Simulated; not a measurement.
Results of PBEsol (PAW) for hcp Os.

Numerical settings: plane-wave cutoff 520 eV, 30×30×16 k mesh (along the axes of the cell as run), Fermi–Dirac smearing 0.071 eV (set by the program), no spin polarisation, scalar-relativistic PAW data made under PBE.

Computed at the level's own relaxed cell.

Hill averages of the elastic tensor: K = 432.0 GPa, G = 283.6 GPa. Volume 13.891 Å³/atom, mean atomic mass 190.230 u.

Q: Work out the density, the sound velocities of a polycrystal and the elastic Debye temperature, and Pugh's ratio at this level.

A: ρ = 1.66054 × 190.230/13.891 = 22.740 g/cm³. v_l = √[(K + 4G/3)/ρ] = 5.969 km/s and v_t = √(G/ρ) = 3.531 km/s. The mean follows from 3/v_m³ = 1/v_l³ + 2/v_t³: v_m = 3.911 km/s. Θ_D = (ħ/k_B) v_m (6π²/V)^(1/3) = 76.38 K Å s/km × 3.911 × 1.6215 Å⁻¹ = 484 K, counting all atoms of the cell. K/G = 1.52, to be set beside Pugh's rough bound of 1.75 between brittle and ductile metals.
